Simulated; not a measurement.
A run for the program: R-wB97X-V/def2-TZVPPD on H2O (SMILES O). Files ending in .json are basis or fitting sets from the Basis Set Exchange.

Input:
```yaml
crystal:
  periodic: [false, false, false]
  atoms:
    - {symbol: O, position_ang: [-0.05164859, -0.78769725, 3.15028251]}
    - {symbol: H, position_ang: [0.53352863, -0.14097364, 3.55819322]}
    - {symbol: H, position_ang: [-0.66421569, -0.26450620, 2.61763781]}
basis:
  gaussian:
    orbitals: def2-TZVPPD.json
hamiltonian:
  xc: {name: wB97X-V}
scf: {lower_state_search: off}
```

It printed:

```
WARN dft: RAYON_NUM_THREADS=1 ignored (pool sized by the plan → 1); use --threads N
Functional definition: wB97X-V
these checks for a lower state are left out or cut short: stability, starts, cluster_reference, orbital_swaps, neighbouring_geometries, increment
integrals: 0.01 GiB planned
302 factors; their error is unknown
integrals: 0.04 GiB planned
104 factors; integrals over basis functions are off by at most 2.9e-5 eV
mean field: 0.16 GiB planned
mean field evaluation 1: about -2076.8933 eV, gradient 4.4e1 eV
mean field evaluation 2: about -2076.3765 eV, gradient 4.9e1 eV
mean field evaluation 4: about -2079.9549 eV, gradient 2.8e-1 eV
mean field evaluation 8: about -2079.9588 eV, gradient 2.2e-2 eV
mean field -2079.95876233 eV, -76.4370746691 hartree, gradient 7.8e-6 eV, S^2 0.000000; 0 other end points of the search recorded, 0 dependent functions left out
reference -2079.95876042 eV, -76.4370745987 hartree; 5, 5 occupied and 69, 69 virtual orbitals, 302 factors
Total energy: -2079.95876042 eV, -76.4370745987 hartree
Checks for a lower state left out: stability, starts, cluster_reference, orbital_swaps, neighbouring_geometries, increment
```

The calculation finished and met its thresholds.

Cost: around 0.5 core-seconds (rough).
